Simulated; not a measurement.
Gas-phase electronic energies from the program, PBE0-D4/def2-TZVP geometries. CCSD(T)/CBS is the MP2 limit (def2-TZVPP, def2-QZVPP) plus CCSD(T) − MP2 in def2-TZVPP, frozen cores. This one scheme is used for every species. One conformer a species, not always the lowest.

Reaction (hydrogenolysis of a C–N bond): `CCC(N)CN` + H₂ → `CCCCN` + NH₃

| species | CCSD(T)/CBS(def2) energy (Eh) |
| --- | --- |
| `CCC(N)CN` | -268.83987 |
| H₂ | -1.17544 |
| `CCCCN` | -213.53767 |
| NH₃ | -56.50880 |

Question: Work out ΔE.

Answer: ΔE = (-213.53767) + (-56.50880) − (-268.83987) − (-1.17544) = -0.03116 Eh = -0.85 eV.

Largest T1 diagnostic among the species: 0.009.

In def2-TZVPP, CCSD(T) changes the Hartree–Fock value by +0.20 eV (the triples alone add +0.05 eV) and MP2 changes it by +0.21 eV. From PBE to PBE0 (25 % exact exchange), in def2-TZVPP and without D4, ΔE moves by −0.04 eV.

Wall times of runs on species here: MP2/def2-QZVPP single point (2 runs), 7 to 24 s each. They ran on 2 to 4 threads of AMD EPYC 7R13 or Intel Xeon 6975P-C, plus one NVIDIA H100 GPU for one of the runs. Shared hosts and GPUs; development build.
